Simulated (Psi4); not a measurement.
# U-wB97M-V/cc-pVTZ run of BF2 (SMILES F[B]F)

What is the vertical ionisation energy of BF2 at U-wB97M-V/cc-pVTZ? 

The calculation is run with Psi4 1.11.

### 1 Starting point

The species is BF2 (3 atoms), meant as a doublet with charge 0. As SMILES, `F[B]F`. The shape is that of a PBE0-D4/def2-TZVP optimisation.

Bond lengths: F1–B2 1.306 Å, B2–F3 1.306 Å. Angles: F1–B2–F3 121.1°.

### 2 A single-point energy at U-wB97M-V/cc-pVTZ

File bf2.xyz:

```xyz
3
BF2
F      0.513100    -1.044300     0.160000
B      0.279000     0.240500     0.181300
F     -0.802900     0.738900    -0.354600
```

File job.py:

```python
import psi4

psi4.set_memory('1600 MB')
psi4.set_num_threads(1)
psi4.set_output_file('bf2.out', False)

with open('bf2.xyz') as f:
    atoms = ''.join(f.readlines()[2:])
molecule = psi4.geometry('0 2\n' + atoms + 'symmetry c1\nno_reorient\nno_com')

options = {'basis': 'cc-pVTZ', 'reference': 'uks', 'puream': True, 'e_convergence': 1e-09, 'd_convergence': 1e-08, 'scf_type': 'pk', 'dft_radial_points': 99, 'dft_spherical_points': 590, 'maxiter': 100}
psi4.set_options(options)

e_tot, wfn = psi4.energy('wb97m-v', molecule=molecule, return_wfn=True)
print(f'total energy {e_tot:.8f} hartree = {e_tot * 27.211386:.5f} eV')
```

Command:

```bash
$ python job.py
```

bf2.out:

```text
[...]
  Running in c1 symmetry.
[...]
  Nuclear repulsion =   55.302284297814481
[...]
  Multiplicity = 2
[...]
  Nalpha       = 12
  Nbeta        = 11
[...]
    Number of basis functions: 90
[...]
   @UKS iter   1:  -224.54297532072712   -6.23448e-01   4.89458e-03 ADIIS/DIIS
[...]
   @UKS iter  11:  -224.59857916614723   -3.32534e-12   3.77528e-09 DIIS
[...]
   @S^2 Observed:                7.510968005E-01
[...]
    Orbital Energies [Eh]
    ---------------------
    Alpha Occupied:
       1A    -24.948112     2A    -24.948095     3A     -7.035366
       4A     -1.400519     5A     -1.375157     6A     -0.720397
       7A     -0.676239     8A     -0.630205     9A     -0.629811
      10A     -0.572254    11A     -0.561633    12A     -0.333647
    Alpha Virtual:
      13A      0.059930    14A      0.164811    15A      0.168410
      16A      0.231051    17A      0.234033    18A      0.413446
      19A      0.436822    20A      0.495029    21A      0.563393
      22A      0.579161    23A      0.592408    24A      0.687026
      25A      0.902501    26A      0.917923    27A      0.926089
[...]
  @UKS Final Energy:  -224.59857916614723
   => Energetics <=
    Nuclear Repulsion Energy =             55.3022842978144809
    One-Electron Energy =                -421.0857234113330492
    Two-Electron Energy =                 159.3890348824224930
    DFT Exchange-Correlation Energy =     -18.3012820663698186
    Empirical Dispersion Energy =           0.0000000000000000
    VV10 Nonlocal Energy =                  0.0971071313186515
    Total Energy =                       -224.5985791661472319
[...]
 Multipole Moments:
 ------------------------------------------------------------------------------------
     Multipole            Electronic (a.u.)      Nuclear  (a.u.)        Total (a.u.)
 ------------------------------------------------------------------------------------
 L = 1.  Multiply by 2.5417464519 to convert [e a0] to [Debye]
 Dipole X            :          2.3584639           -2.2926157            0.0658482
 Dipole Y            :          2.9826690           -2.9217056            0.0609634
 Dipole Z            :          1.6398935           -1.5966296            0.0432639
 Magnitude           :                                                    0.0996207
[...]
```

On the terminal:

```text
total energy -224.59857917 hartree = -6111.63863 eV
```

Wall time 26 s (1 thread of Intel Xeon 6975P-C (Granite Rapids), shared host); peak memory 0.88 GiB.

### 3 The singlet cation, same level

bf2.xyz is that of step 2.

File calc.py:

```python
import psi4

psi4.set_memory('1600 MB')
psi4.set_num_threads(1)
psi4.set_output_file('output.dat', False)

with open('bf2.xyz') as f:
    atoms = ''.join(f.readlines()[2:])
molecule = psi4.geometry('1 1\n' + atoms + 'symmetry c1')

psi4.set_options({
    'basis': 'cc-pVTZ',
    'puream': True,
    'e_convergence': 1e-09,
    'd_convergence': 1e-08,
    'scf_type': 'pk',
    'dft_radial_points': 99,
    'dft_spherical_points': 590,
})

e_tot, wfn = psi4.energy('wb97m-v', return_wfn=True)
print(f'wb97m-v energy: {e_tot:.10f} Eh')
```

Command:

```bash
$ python calc.py
```

output.dat:

```text
[...]
  Running in c1 symmetry.
[...]
  Nuclear repulsion =   55.302284297814481
[...]
  Multiplicity = 1
[...]
  Nalpha       = 11
  Nbeta        = 11
[...]
    Number of basis functions: 90
[...]
   @RKS iter   1:  -224.13736627414292   -2.17839e-01   5.22150e-03 ADIIS/DIIS
[...]
   @RKS iter  11:  -224.22795411457176   -3.43903e-12   4.24258e-09 DIIS
[...]
    Orbital Energies [Eh]
    ---------------------
    Doubly Occupied:
       1A    -25.289615     2A    -25.289595     3A     -7.472502
       4A     -1.723923     5A     -1.698665     6A     -1.034095
       7A     -0.991135     8A     -0.945793     9A     -0.941241
      10A     -0.885157    11A     -0.872051
[...]
  @RKS Final Energy:  -224.22795411457176
   => Energetics <=
    Nuclear Repulsion Energy =             55.3022842978144809
    One-Electron Energy =                -413.4103448026560272
    Two-Electron Energy =                 151.8914433471670691
    DFT Exchange-Correlation Energy =     -18.1054383250904323
    Empirical Dispersion Energy =           0.0000000000000000
    VV10 Nonlocal Energy =                  0.0941013681931607
    Total Energy =                       -224.2279541145717587
[...]
 Multipole Moments:
 ------------------------------------------------------------------------------------
     Multipole            Electronic (a.u.)      Nuclear  (a.u.)        Total (a.u.)
 ------------------------------------------------------------------------------------
 L = 1.  Multiply by 2.5417464519 to convert [e a0] to [Debye]
 Dipole X            :          1.2365098           -0.1595680            1.0769418
 Dipole Y            :          0.9664659           -0.1247259            0.8417399
 Dipole Z            :         -0.0000000            0.0000000           -0.0000000
 Magnitude           :                                                    1.3668686
[...]
```

The script printed:

```text
wb97m-v energy: -224.2279541146 Eh
```

Run time: 21 s. Hardware: 1 thread of Intel Xeon 6975P-C (Granite Rapids), shared host; peak memory 0.88 GiB.

### 4 Results

Level: U-wB97M-V/cc-pVTZ.

```
                                          quantity          value
                         doublet BF2: total energy  -224.59858 Eh
                        doublet BF2: dipole moment         0.25 D
   doublet BF2: HOMO energy (highest over α and β)       -9.08 eV
    doublet BF2: LUMO energy (lowest over α and β)       -0.47 eV
                                 doublet BF2: ⟨S²⟩          0.751
                      singlet cation: total energy  -224.22795 Eh
                       singlet cation: HOMO energy      -23.73 eV
                       singlet cation: LUMO energy      -10.92 eV
                     singlet cation: HOMO–LUMO gap       12.81 eV
vertical ionisation energy (to the singlet cation)      10.085 eV
```

What this shows: Removing an electron at fixed nuclei costs 10.09 eV (233 kcal/mol). 
